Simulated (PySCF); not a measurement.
Isomers of C5H9N. The calculation used TDDFT wB97X-D/def2-SVPD, vertical, gas phase, core orbitals frozen in the response (PySCF). Geometries: GFN2-xTB; one conformer of each isolated species. Triplets are in the Tamm–Dancoff approximation.

A. `C/C=N/C=C/C`
B. `C=CN1CCC1`
C. `CCC(=C)N=C`
D. `[N+](#[C-])C(C)(C)C`

Lowest singlet levels (six at most, fewer where fewer were computed) with oscillator strengths:

1. 5.74 eV (f 0.093); 6.14 eV (f 0.312); 6.41 eV (f 0.007); 6.49 eV (f 0.025); 7.15 eV (f 0.012); 7.33 eV (f 0.013); T1 4.09 eV
2. 4.43 eV (f 0.036); 6.01 eV (f 0.081); 6.75 eV (f 0.102); 7.01 eV (f 0.137); 7.52 eV (f 0.089); 7.75 eV (f 0.012); T1 3.49 eV
3. 8.14 eV (f 0.000); 8.25 eV (f 0.127 summed over 2 states); 8.43 eV (f 0.010 summed over 2 states); 9.01 eV (f 0.048); 9.26 eV (f 0.147 summed over 2 states); T1 6.10 eV
4. 4.78 eV (f 0.000); 5.85 eV (f 0.789); 7.01 eV (f 0.005); 7.36 eV (f 0.000); 7.37 eV (f 0.094); 7.38 eV (f 0.001); T1 3.44 eV

**Question.** Which spectrum belongs to which structure?

**Answer.** 1 = B, 2 = C, 3 = D, 4 = A.
- A: S1 at 4.78 eV, HOMO-1→LUMO (98%); Löwdin shares by element: HOMO carbon 66% or more, nitrogen 14% (atoms not listed hold the other 20%); LUMO carbon 58% or more, nitrogen 19% (atoms not listed hold the other 23%); HOMO -8.38 and LUMO 1.08 eV; point group Cs, 2 of its 6 listed states under f = 0.0005.
- B: S1 at 5.74 eV, HOMO→LUMO (76%), HOMO→LUMO+2 (18%); Löwdin shares by element: HOMO carbon 48% or more, nitrogen 33% (atoms not listed hold the other 19%); LUMO carbon 49% or more (atoms not listed hold the other 51%); HOMO -7.41 and LUMO 2.39 eV.
- C: S1 at 4.43 eV, HOMO→LUMO (78%), HOMO-1→LUMO (17%); Löwdin shares by element: HOMO carbon 59% or more, nitrogen 26% (atoms not listed hold the other 15%); LUMO carbon 53% or more, nitrogen 27% (atoms not listed hold the other 20%); HOMO -8.51 and LUMO 0.90 eV.
- D: S1 at 8.14 eV, HOMO-2/HOMO-1→LUMO+1/LUMO+2 (≥72%); Löwdin shares by element: HOMO carbon 81% or more, nitrogen 16%; LUMO carbon 45% or more, hydrogen 7% or more (atoms not listed hold the other 48%); HOMO -10.48 and LUMO 2.09 eV; point group C3v, 1 of its 8 listed states under f = 0.0005.

A slash joins orbitals within 0.01 eV of each other, whose weights are summed (≥ marks a lower bound).

Cost: 4 timed runs behind this (TDDFT wB97X-D/def2-SVPD; inputs of 15 atoms) took 27 to 35 s of wall time each, on one thread of Arm Neoverse V1 (where recorded). Some hosts were shared with other jobs, which can slow a run.
